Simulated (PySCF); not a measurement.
Donors bound to In(CH3)3. Gas-phase values, no solvent. One relaxed conformer stands for each flexible species; it need not be the lowest. Strings in code marks are SMILES.

Calculation: PBE-D3(BJ)/def2-TZVP // B3LYP-D3(BJ)/def2-SVP (PySCF). 

| species | S1 oscillator strength | LUMO (eV) | dipole moment (D) | HOMO–LUMO gap (eV) |
|---|---|---|---|---|
| free base NH3 (`N`) | – | – | ? | 6.26 |
| adduct with H2O ([In(CH3)3(H2O)]) | 0.004 | ? | – | 4.27 |
| adduct with NCH ([In(CH3)3(NCH)]) | 0.000 | ? | 4.86 | 3.44 |
| free base S(CH3)2 (`CSC`) | 0.000 | -0.05 | 1.53 | 4.98 |

Task: Fill in the missing entries.

Result: 
- free base NH3 (`N`), dipole moment (D): 1.75
- adduct with H2O ([In(CH3)3(H2O)]), LUMO (eV): -1.22
- adduct with NCH ([In(CH3)3(NCH)]), LUMO (eV): -1.88
